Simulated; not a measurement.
Working through the interaction energy of a dimer with the counterpoise correction of CO

With the DFT code, driven from Python.

The cells in order, each with its output:

```python
import dft as az
import numpy as np
```

```python
FIRST = [
    ('C', (0.0, 0.0, -0.655)),
    ('O', (0.0, 0.0, 0.655)),
]
SECOND = [
    ('C', (-0.0276, 0.2929, -3.3773)),
    ('O', (1.2024, 0.2037, -2.9352)),
]

def energy(atoms, ghosts=()):
    molecule = az.Crystal.molecule()
    for symbol, xyz in atoms:
        molecule = molecule.atom(symbol, xyz)
    calc = (
        molecule.calculation()
        .basis(gaussian='def2-SVP')
        .functional('B3LYP')
    )
    deck = calc.input()
    if ghosts:
        deck = deck.set(az.key.basis.gaussian.ghost_atoms, [{'symbol': s, 'position_ang': list(xyz)} for s, xyz in ghosts])
    return az.Session.from_dict(deck).plan().execute().report['free_energy_ev']
```

```python
# monomers in their own basis and in the basis of the dimer
direction = np.array([0.1824, 0.0771, -0.9802])
print('shift (A)   counterpoise-corrected interaction (kJ/mol)')
for shift in (-0.3, 0.0, 0.4, 1.0, 2.0):
    moved = [(s, tuple(np.round(np.array(xyz) + shift * direction, 4))) for s, xyz in SECOND]
    gain = energy(FIRST + moved) - energy(FIRST, moved) - energy(moved, FIRST)
    print(f'{shift:8.2f} {96.485332 * gain:14.3f}')
```

    shift (A)   counterpoise-corrected interaction (kJ/mol)
       -0.30         92.216
        0.00         36.550
        0.40          9.564
        1.00          1.085
        2.00         -0.003

Reading the output:
- The dimer is a generated trial pose of unrelaxed monomers, not a minimum, so the figure is no binding energy, and the basis set is small.
- b3lyp holds the VWN-RPA fit, as in Gaussian; the form of ORCA and Turbomole is b3lyp5.
- This level lacks the dispersion part of the attraction (electrostatics and induction are there), which can decide the sign where the interaction is weak.
- The spin state was assumed, and another may lie lower.
- Run time: 7.9 s on 1 thread of Arm Neoverse V2, on a shared host, peak memory 0.17 GiB.
